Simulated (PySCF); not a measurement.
Compound: C₅H₁₀S.
SMILES: `CCSC1CC1`

Method used: TDDFT CAM-B3LYP/def2-SVPD, vertical, gas phase, core orbitals frozen in the response (PySCF). Isolated species at its PBE0-D3(BJ)/def2-SVP geometry (one conformer only). Torsions of this conformer, `[CH3:1][CH2:2][S:3][CH:4]1[CH2:5][CH2:6]1`: C1–C2–S3–C4 68°, C2–S3–C4–C5 71°.

```
state  E (eV)  λ (nm)       f  |μ| (D)  main configurations (H = HOMO, L = LUMO)
   S1    5.63   220.4  0.0021     0.32       H→L (35%), H→L+1 (34%), H→L+4 (13%)
   S2    6.40   193.8   0.051     1.44       H→L (41%), H→L+2 (27%), H→L+1 (18%)
   S3    6.52   190.3   0.012     0.71       H→L+2 (65%), H→L (14%), H→L+1 (13%)
   S4    6.66   186.1   0.025     1.00     H→L+3 (67%), H→L+1 (17%), H→L+4 (12%)
   S5    7.29   170.0  0.0041     0.38     H→L+4 (44%), H→L+3 (26%), H→L+1 (12%)
   S6    7.51   165.2   0.017     0.77     H→L+5 (45%), H→L+10 (18%), H→L+7 (9%)
```

The lowest singlet comes at 220 nm (543 kJ/mol) in the ultraviolet; it is very weak; its leading configuration is HOMO→LUMO (35%). The most intense listed level is S2 at 6.40 eV (194 nm, f = 0.051), 0.77 eV above S1. Löwdin shares by element: HOMO sulfur 67%, carbon 22% or more; LUMO carbon 29% or more, sulfur 28% (atoms not listed hold the other 43%). The oscillator strengths of these states sum to 0.112; summed over the whole spectrum of an exact calculation they would give the number of electrons, 56 (Thomas–Reiche–Kuhn). Weighted by f, the mean energy of these states is 6.66 eV. The listed states span 1.88 eV, and the widest gap between neighbours is 0.77 eV (S1 to S2). The window holds the lowest 6 singlets.

Timing: the TDDFT CAM-B3LYP/def2-SVPD run behind this (16 atoms in its input) took 94 s of wall time on one thread (processor not recorded).
